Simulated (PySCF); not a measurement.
Static response to an electric field

Species: C5H10O.
Cartesian coordinates in Å at the GFN2-xTB level; atoms count from 1:
```
atom  x, y, z in Å
C1     2.3598   -0.2819    0.2934
C2     1.5162    0.3917    1.0605
O3     0.2103    0.6753    0.8736
C4    -0.4389    0.2148   -0.3061
C5    -1.6633    1.1025   -0.5068
C6    -0.8394   -1.2542   -0.1682
H7     2.0895   -0.7355   -0.6429
H8     3.3825   -0.3936    0.5994
H9     1.8390    0.8281    1.9976
H10    0.2413    0.3381   -1.1613
H11   -2.3307    1.0084    0.3458
H12   -1.3612    2.1428   -0.5951
H13   -2.1928    0.8085   -1.4086
H14   -1.3208   -1.5968   -1.0804
H15    0.0334   -1.8728    0.0254
H16   -1.5323   -1.3665    0.6625
```

Level: CAM-B3LYP/def2-SVPD (PySCF), static field, nuclei fixed, core orbitals frozen in the response. The polarisability tensor in these axes (au):

```
x   77.41 -4.89  2.23
y   -4.89 61.63  2.91
z    2.23  2.91 60.02
```

What are the eigenvalues, a third of the trace, and Δα (Δα² = ½Σ(αi − αj)² over the three pairs)?

Principal values 56.68, 63.48 and 78.90 au; mean 66.35 au = 9.83 Å³ = 10.94 × 10⁻⁴⁰ C²·m²/J; Δα = 19.72 au (30 % of the mean).

What is the dipole moment, and where does it point?

(-0.43, -0.43, -0.91) D, 1.09 D in size, pointing from the negative to the positive side. Measured along this direction, the outermost atoms are H9 at the negative end and H14 at the positive end.

Find the Langevin capture rate constant for NH4+ (18.034 u) meeting this molecule (86.073 u), k = 2.342 × 10⁻⁹ cm³/s × √(α in Å³ / reduced mass in u).

The reduced mass is 14.91 u, so k = 1.90 × 10⁻⁹ cm³/s. The formula leaves out the permanent dipole, which adds to the capture rate.

Traceless (Buckingham) quadrupole moment about the centre of nuclear charge: eigenvalues?

-2.57, -0.95, 3.52 D·Å. The values depend on the origin, since the dipole doesn't vanish. The electronic extent ⟨r²⟩ about the same centre is 679 bohr², a root-mean-square distance of 1.99 Å for the 48 electrons.

Molar refractivity from α?

Lorentz–Lorenz: R = (4π/3)N_A α = 2.5225 cm³/(mol·Å³) × 9.83 Å³ = 24.8 cm³/mol, in the limit of long wavelengths.

In a dilute gas of rigid molecules at 350 K, how does the orientational term μ²/3kT compare with the electronic polarisability?

In Gaussian units μ²/3kT = 8.24 Å³ against 9.83 Å³, a ratio of 0.84; the Debye molar polarisation (4π/3)N_A(α + μ²/3kT) is 45.6 cm³/mol, leaving out the vibrational part.

Geometry: GFN2-xTB, one conformer, isolated molecule.

The TDDFT CAM-B3LYP/def2-SVPD run behind this (16 atoms in its input) took 38 s of wall time on one thread (processor not recorded).
